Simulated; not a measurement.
System: CaCO3 (R-3c, No. 167). Method: PBEsol (PAW).

Settings: plane-wave cutoff 520 eV, 8×8×8 k mesh, Fermi–Dirac smearing 0.01 eV, scalar-relativistic PAW data made under PBE.

Shape and atoms are relaxed at each volume.

Pressure at four volumes; x = ln(V/12.153 Å³). One pressure is withheld.

| V (Å³/atom) | x | P (GPa) |
|---|---|---|
| 11.667 | -0.0408 | 3.42 |
| 12.153 | 0.0000 | 0.00 |
| 12.396 | 0.0198 | -1.45 |
| 12.639 | 0.0392 | ? |

**Question.** Pass a parabola P(x) through the three rows shown, estimate the bulk modulus and its pressure derivative near zero pressure, and predict the withheld pressure.

**Answer.** Slopes between the rows: (0.00 − (3.42))/(0.0000 − (-0.0408)) = -83.82 and (-1.45 − (0.00))/(0.0198 − (0.0000)) = -73.23 GPa. Their difference over the span 0.0606 is c = 10.59/0.0606 = 174.8 GPa, so P(x) = 3.42 + (-83.82)(x − (-0.0408)) + 174.8 (x − (-0.0408))(x − (0.0000)). At the middle row B = −dP/dx = −[-83.82 + 174.8 × 0.0408] = 76.7 GPa, and B′ = dB/dP = 2c/B = 4.6. At x = 0.0392 the parabola gives -2.74 GPa; the run gives -2.75 GPa. The Birch–Murnaghan fit to the energies at all volumes has B0 = 76.6 GPa and B′ = 4.4.

The program is a quantum-chemistry and plane-wave code.
